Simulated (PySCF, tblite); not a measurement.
# C₂H₂ClN₃: changes of charge, part 2 of 2

tblite 0.8.0 and PySCF 2.14.0. Atoms count from 0. Earlier steps stand in the parts before.

## 11. Harmonic vibrations (C₂H₂ClN₃+ (doublet), Cl[C]1N=CN=[NH+]1): PBE0-D3(BJ)/def2-SVP

Job settings and geometry (Å):

```
{"job": {"xc": "PBE0", "basis": "def2-SVP", "d3": "d3bj", "grid": 2, "kind": "hessian"}, "charge": 1, "multiplicity": 2}
Cl     1.979290     0.052963    -1.654856
C      0.709666    -0.098419    -0.630796
N      0.028865    -1.202190    -0.336587
C     -0.873205    -0.799921     0.525629
N     -0.803407     0.572732     0.813842
N      0.173888     0.972946     0.090657
H     -1.628499    -1.428888     1.002813
H      0.472129     1.954351     0.087599
```

The log of the run:

```text
coarse grid: 8224 points
cycle   1  E = -700.5796297603  dE =  1.690e+00  |g| = 4.634e-01  |ddm| = 2.409e+00
cycle   2  E = -700.3708776862  dE =  2.088e-01  |g| = 8.461e-01  |ddm| = 1.206e+00
cycle   3  E = -700.6884443626  dE = -3.176e-01  |g| = 6.179e-02  |ddm| = 7.619e-01
cycle   4  E = -700.6898286737  dE = -1.384e-03  |g| = 3.758e-02  |ddm| = 8.461e-02
cycle   5  E = -700.6904299925  dE = -6.013e-04  |g| = 1.536e-02  |ddm| = 4.330e-02
cycle   6  E = -700.6905927320  dE = -1.627e-04  |g| = 5.508e-03  |ddm| = 2.043e-02
cycle   7  E = -700.6906293990  dE = -3.667e-05  |g| = 4.231e-03  |ddm| = 1.108e-02
cycle   8  E = -700.6906516202  dE = -2.222e-05  |g| = 1.378e-03  |ddm| = 8.716e-03
cycle   9  E = -700.6906556465  dE = -4.026e-06  |g| = 8.141e-04  |ddm| = 4.518e-03
final grid: 77888 points
cycle  10  E = -700.7599152651  dE = -1.864e-05  |g| = 2.856e-03  |ddm| = 1.080e-02
cycle  11  E = -700.7599146829  dE =  5.821e-07  |g| = 3.179e-03  |ddm| = 5.724e-03
cycle  12  E = -700.7599195099  dE = -4.827e-06  |g| = 4.544e-04  |ddm| = 3.392e-03
cycle  13  E = -700.7599196628  dE = -1.529e-07  |g| = 1.575e-04  |ddm| = 8.319e-04
cycle  14  E = -700.7599197024  dE = -3.958e-08  |g| = 1.165e-04  |ddm| = 3.385e-04
cycle  15  E = -700.7599197245  dE = -2.210e-08  |g| = 7.022e-05  |ddm| = 2.712e-04
cycle  16  E = -700.7599197344  dE = -9.903e-09  |g| = 2.690e-05  |ddm| = 2.420e-04
cycle  17  E = -700.7599197352  dE = -7.786e-10  |g| = 1.615e-05  |ddm| = 6.035e-05
cycle  18  E = -700.7599197355  dE = -3.209e-10  |g| = 4.337e-06  |ddm| = 3.999e-05
cycle  19  E = -700.7599197355  dE = -2.046e-11  |g| = 4.703e-06  |ddm| = 1.296e-05
converged SCF energy = -700.7599197355

mode    cm-1
  1     227.2
  2     334.9
  3     530.8
  4     543.8
  5     697.5
  6     769.9
  7     903.1
  8     918.3
  9    1010.1
 10    1035.4
 11    1168.5
 12    1281.8
 13    1349.0
 14    1414.5
 15    1490.0
 16    1547.2
 17    3280.0
 18    3537.9
ZPE 131.828  H(298)-E 146.266  G(298)-E 55.053 kJ/mol  S 305.93 J/(mol K)
```

Run time: 3.1 min. Hardware: 1 thread of Arm Neoverse V1, shared host; peak memory 1.6 GiB.

Zero-point energy 131.83 kJ/mol (xTB gave 121.85).

## 12. Single point (C2H2ClN3): wB97X-D3(BJ)/ma-def2-TZVP

Geometry: PBE0-D3(BJ)/def2-SVP, that of another charge or spin state.

The job, as its differences from that of step 11:

```diff
@@ -1,2 +1,2 @@
-{"job": {"xc": "PBE0", "basis": "def2-SVP", "d3": "d3bj", "grid": 2, "kind": "hessian"}, "charge": 1, "multiplicity": 2}
+{"job": {"kind": "sp", "xc": "wB97X", "basis": "ma-def2-TZVP", "d3": "d3bj", "grid": 2}, "charge": 0, "multiplicity": 1}
 Cl     1.979290     0.052963    -1.654856
```

The log of the run:

```text
coarse grid: 8224 points
cycle   1  E = -701.9504102581  dE =  1.566e+00  |g| = 6.085e-01  |ddm| = 2.453e+00
cycle   2  E = -701.9467081007  dE =  3.702e-03  |g| = 7.061e-01  |ddm| = 1.007e+00
cycle   3  E = -702.0426778964  dE = -9.597e-02  |g| = 5.514e-02  |ddm| = 4.098e-01
cycle   4  E = -702.0434476849  dE = -7.698e-04  |g| = 3.050e-02  |ddm| = 8.269e-02
cycle   5  E = -702.0436926130  dE = -2.449e-04  |g| = 8.641e-03  |ddm| = 3.660e-02
cycle   6  E = -702.0437203937  dE = -2.778e-05  |g| = 3.583e-03  |ddm| = 1.656e-02
cycle   7  E = -702.0437246919  dE = -4.298e-06  |g| = 1.712e-03  |ddm| = 5.517e-03
final grid: 77888 points
cycle   8  E = -702.0244892441  dE = -4.134e-05  |g| = 4.748e-03  |ddm| = 5.110e-02
cycle   9  E = -702.0244903292  dE = -1.085e-06  |g| = 2.697e-03  |ddm| = 5.243e-03
cycle  10  E = -702.0244911731  dE = -8.439e-07  |g| = 1.017e-03  |ddm| = 2.349e-03
cycle  11  E = -702.0244913853  dE = -2.123e-07  |g| = 1.507e-04  |ddm| = 7.399e-04
cycle  12  E = -702.0244913943  dE = -8.997e-09  |g| = 5.320e-05  |ddm| = 2.988e-04
converged SCF energy = -702.0244913943
```

Wall time 9.8 s (1 thread of Arm Neoverse V1, shared host); peak memory 0.72 GiB.

## 13. Single point (C₂H₂ClN₃+ (doublet), Cl[C]1N=CN=[NH+]1): wB97X-D3(BJ)/ma-def2-TZVP

Geometry: PBE0-D3(BJ)/def2-SVP.

The job, as its differences from that of step 12:

```diff
@@ -1,2 +1,2 @@
-{"job": {"kind": "sp", "xc": "wB97X", "basis": "ma-def2-TZVP", "d3": "d3bj", "grid": 2}, "charge": 0, "multiplicity": 1}
+{"job": {"kind": "sp", "xc": "wB97X", "basis": "ma-def2-TZVP", "d3": "d3bj", "grid": 2}, "charge": 1, "multiplicity": 2}
 Cl     1.979290     0.052963    -1.654856
```

The log of the run:

```text
final grid: 77888 points
cycle   1  E = -701.6652858774  dE = -2.082e-02  |g| = 1.895e-01  |ddm| = 3.701e-01
cycle   2  E = -701.6684428828  dE = -3.157e-03  |g| = 1.738e-01  |ddm| = 2.459e-01
cycle   3  E = -701.6811326676  dE = -1.269e-02  |g| = 2.051e-02  |ddm| = 1.282e-01
cycle   4  E = -701.6813596201  dE = -2.270e-04  |g| = 7.474e-03  |ddm| = 1.884e-02
cycle   5  E = -701.6814474018  dE = -8.778e-05  |g| = 4.767e-03  |ddm| = 1.154e-02
cycle   6  E = -701.6814886246  dE = -4.122e-05  |g| = 1.908e-03  |ddm| = 8.205e-03
cycle   7  E = -701.6815010949  dE = -1.247e-05  |g| = 1.151e-03  |ddm| = 5.251e-03
cycle   8  E = -701.6815040504  dE = -2.956e-06  |g| = 5.217e-04  |ddm| = 2.568e-03
cycle   9  E = -701.6815047399  dE = -6.894e-07  |g| = 2.708e-04  |ddm| = 1.415e-03
cycle  10  E = -701.6815048480  dE = -1.081e-07  |g| = 1.302e-04  |ddm| = 4.320e-04
cycle  11  E = -701.6815048916  dE = -4.368e-08  |g| = 4.949e-05  |ddm| = 3.476e-04
cycle  12  E = -701.6815049001  dE = -8.491e-09  |g| = 2.943e-05  |ddm| = 1.307e-04
converged SCF energy = -701.6815049001
```

Run time: 22 s. Hardware: 1 thread of Arm Neoverse V1, shared host; peak memory 0.79 GiB.

## 14. Single point (C2H2ClN3): wB97X-D3(BJ)/ma-def2-TZVP in tetrahydrofuran

Geometry: PBE0-D3(BJ)/def2-SVP.

Job settings and geometry (Å):

```
{"job": {"kind": "sp", "xc": "wB97X", "basis": "ma-def2-TZVP", "d3": "d3bj", "grid": 2, "solvent": "tetrahydrofuran"}, "charge": 0, "multiplicity": 1}
Cl     2.570274    -0.355663    -0.306165
C      0.881775    -0.240355    -0.149054
N     -0.002011    -1.169786    -0.396737
C     -1.170930    -0.542808    -0.107136
N     -1.050142     0.705326     0.299697
N      0.273791     0.888507     0.268880
H     -2.143122    -1.025096    -0.198792
H      0.693435     1.771977     0.532432
```

The log of the run:

```text
final grid: 77888 points
cycle   1  E = -702.0499400461  dE = -1.066e-03  |g| = 2.651e-02  |ddm| = 2.699e-01
cycle   2  E = -702.0500032923  dE = -6.325e-05  |g| = 2.684e-02  |ddm| = 7.282e-02
cycle   3  E = -702.0501467804  dE = -1.435e-04  |g| = 3.436e-03  |ddm| = 1.880e-02
cycle   4  E = -702.0501534621  dE = -6.682e-06  |g| = 1.477e-03  |ddm| = 1.633e-02
cycle   5  E = -702.0501544519  dE = -9.898e-07  |g| = 5.795e-04  |ddm| = 5.277e-03
cycle   6  E = -702.0501545804  dE = -1.284e-07  |g| = 2.444e-04  |ddm| = 8.269e-04
cycle   7  E = -702.0501546069  dE = -2.648e-08  |g| = 8.092e-05  |ddm| = 4.268e-04
cycle   8  E = -702.0501546109  dE = -4.071e-09  |g| = 2.495e-05  |ddm| = 2.056e-04
converged SCF energy = -702.0501546109
```

It took 10 s on 1 thread of Arm Neoverse V1, shared host; peak memory 0.75 GiB.

## 15. Single point (C2H2ClN3+ (doublet), Cl[C]1N=CN=[NH+]1): wB97X-D3(BJ)/ma-def2-TZVP in tetrahydrofuran

Geometry: PBE0-D3(BJ)/def2-SVP.

Job settings and geometry (Å):

```
{"job": {"kind": "sp", "xc": "wB97X", "basis": "ma-def2-TZVP", "d3": "d3bj", "grid": 2, "solvent": "tetrahydrofuran"}, "charge": 1, "multiplicity": 2}
Cl     1.979290     0.052963    -1.654856
C      0.709666    -0.098419    -0.630796
N      0.028865    -1.202190    -0.336587
C     -0.873205    -0.799921     0.525629
N     -0.803407     0.572732     0.813842
N      0.173888     0.972946     0.090657
H     -1.628499    -1.428888     1.002813
H      0.472129     1.954351     0.087599
```

The log of the run:

```text
final grid: 77888 points
cycle   1  E = -701.7709102884  dE = -1.228e-03  |g| = 2.606e-02  |ddm| = 2.055e-01
cycle   2  E = -701.7709538426  dE = -4.355e-05  |g| = 2.742e-02  |ddm| = 5.597e-02
cycle   3  E = -701.7712548023  dE = -3.010e-04  |g| = 3.202e-03  |ddm| = 1.649e-02
cycle   4  E = -701.7712696611  dE = -1.486e-05  |g| = 1.798e-03  |ddm| = 9.900e-03
cycle   5  E = -701.7712763836  dE = -6.723e-06  |g| = 1.133e-03  |ddm| = 4.223e-03
cycle   6  E = -701.7712800218  dE = -3.638e-06  |g| = 7.228e-04  |ddm| = 2.056e-03
cycle   7  E = -701.7712836481  dE = -3.626e-06  |g| = 3.690e-04  |ddm| = 3.611e-03
cycle   8  E = -701.7712842858  dE = -6.376e-07  |g| = 1.890e-04  |ddm| = 1.390e-03
cycle   9  E = -701.7712844390  dE = -1.532e-07  |g| = 8.376e-05  |ddm| = 7.360e-04
cycle  10  E = -701.7712844588  dE = -1.975e-08  |g| = 5.007e-05  |ddm| = 2.217e-04
cycle  11  E = -701.7712844652  dE = -6.437e-09  |g| = 1.894e-05  |ddm| = 1.571e-04
converged SCF energy = -701.7712844652
```

Run time: 21 s. Hardware: 1 thread of Arm Neoverse V1, shared host; peak memory 0.75 GiB.

## 16. Changes of charge: wB97X-D3(BJ)/ma-def2-TZVP

This step combines the energies above: geometries from PBE0-D3(BJ)/def2-SVP, zero-point and thermal terms from PBE0-D3(BJ)/def2-SVP.

Job settings and geometry (Å):

```
{"job": {"kind": "rx", "dirs": [1], "geom": {"xc": "PBE0", "basis": "def2-SVP", "d3": "d3bj", "grid": 1}, "hess": 1, "level": {"xc": "wB97X", "basis": "ma-def2-TZVP", "d3": "d3bj", "solvents": ["tetrahydrofuran"]}}, "charge": 0, "multiplicity": 1}
Cl     2.570274    -0.355663    -0.306165
C      0.881775    -0.240355    -0.149054
N     -0.002011    -1.169786    -0.396737
C     -1.170930    -0.542808    -0.107136
N     -1.050142     0.705326     0.299697
N      0.273791     0.888507     0.268880
H     -2.143122    -1.025096    -0.198792
H      0.693435     1.771977     0.532432
```

Output (the driver's rows laid out field by field):

```text
ionisation and electron attachment, wB97X-D3(BJ)/ma-def2-TZVP // PBE0-D3(BJ)/def2-SVP

row 1
  change                  oxidation
  charge                  1
  multiplicity            2
  vertical_ev             10.1093
  vertical_s2             0.761
  formula                 C2H2ClN3
  smiles                  Cl[C]1N=CN=[NH+]1
  kept                    yes
  pieces                  1
  point_group             Cs
  adiabatic_electronic_ev 9.7408
  adiabatic_ev            9.7025
  free_energy_ev          9.6826
  s2                      0.762
  bonds_moved             3 4 1.318 1.404; 0 1 1.7 1.638; 4 5 1.337 1.28; 1 5 1.349 1.398
  spin_on                 4 N 0.388; 1 C 0.256; 3 C 0.211; 0 Cl 0.15
  charge_moved            0 Cl 0.264; 4 N 0.212; 3 C 0.134; 2 N 0.105
  vertical_back_ev        9.3331
  relaxation_parent_ev    0.4077
  relaxation_ion_ev       0.3685
  reorganisation_ev       0.7762
  solution                solvent tetrahydrofuran, absolute_potential_v 7.5302, solvation_parent_kj -28.04, solvation_ion_kj -235.72
```

It took 7.2 min on 1 thread of Arm Neoverse V1, shared host; peak memory 0.75 GiB.

Energy taken up on oxidation, or given off on reduction (eV; adiabatic with zero-point energy):

```
                    change            product  vertical  adiabatic  free energy  reorganisation  ⟨S²⟩
oxidation (multiplicity 2)  Cl[C]1N=CN=[NH+]1     10.11       9.70         9.68            0.78  0.76
```

On oxidation to multiplicity 2 charge changes most on Cl0 (+0.26 e), N4 (+0.21 e), C3 (+0.13 e); the spin sits on N4 (0.39), C1 (0.26), C3 (0.21); the bond C3–N4 goes from 1.318 to 1.404 Å; the absolute potential is 7.53 V in tetrahydrofuran.

## 17. Results

What follows sums up all 2 parts.

| quantity | value |
| --- | --- |
| strongest single infrared mode (GFN2-xTB) | 1511 cm⁻¹, 74 km/mol |
| zero-point energy (GFN2-xTB) | 30.4 kcal/mol |
| point group | Cs |
| rotational constants (main isotopes) | 10.02, 2.20, 1.80 GHz |
| ionisation energy (wB97X-D3(BJ)/ma-def2-TZVP) | vertical 10.11 eV, adiabatic 9.70 eV |

No mode is imaginary among the 18: a minimum at this level. The strongest single mode, at 1511 cm⁻¹, is spread over several atoms, C3, C1, N2, N4 among them. GFN2-xTB is a fitted tight-binding method: band positions and strengths are rough. Its intensities can rank the bands wrongly. Over 3 steps the energy fell by 0.026 eV; of the close pairs, C3–H6 changed most, 1.069 to 1.089 Å (PBE0/def2-SVP). At wB97X-D3(BJ)/ma-def2-TZVP, relaxation with the zero-point term after oxidation moves the energy taken up from 10.11 eV (vertical) to 9.70 eV (adiabatic, with zero-point energy).
